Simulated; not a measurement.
Chalcopyrite AgGaSe2 was calculated with PBEsol (PAW).

Run with plane-wave cutoff 520 eV, 8×8×8 k mesh, Fermi–Dirac smearing 0.01 eV, no spin polarisation, scalar-relativistic PAW data made under PBE.

Shape and atoms are relaxed at each volume.

Pressure at four volumes; x = ln(V/24.291 Å³). One pressure is withheld.

```
V (Å³/atom)        x  P (GPa)
-----------  -------  -------
23.319       -0.0408        ?
23.805       -0.0202     1.28
24.291        0.0000     0.00
25.263        0.0392    -2.15
```

Q: Pass a parabola P(x) through the three rows shown, estimate the bulk modulus and its pressure derivative near zero pressure, and predict the withheld pressure.

A: Slopes between the rows: (0.00 − (1.28))/(0.0000 − (-0.0202)) = -63.37 and (-2.15 − (0.00))/(0.0392 − (0.0000)) = -54.85 GPa. Their difference over the span 0.0594 is c = 8.52/0.0594 = 143.4 GPa, so P(x) = 1.28 + (-63.37)(x − (-0.0202)) + 143.4 (x − (-0.0202))(x − (0.0000)). At the middle row B = −dP/dx = −[-63.37 + 143.4 × 0.0202] = 60.5 GPa, and B′ = dB/dP = 2c/B = 4.7. At x = -0.0408 the parabola gives 2.71 GPa; the run gives 2.71 GPa. The Birch–Murnaghan fit to the energies at all volumes has B0 = 60.3 GPa and B′ = 4.8.

Note: the bulk modulus comes from volumes at which shape and atoms were relaxed.
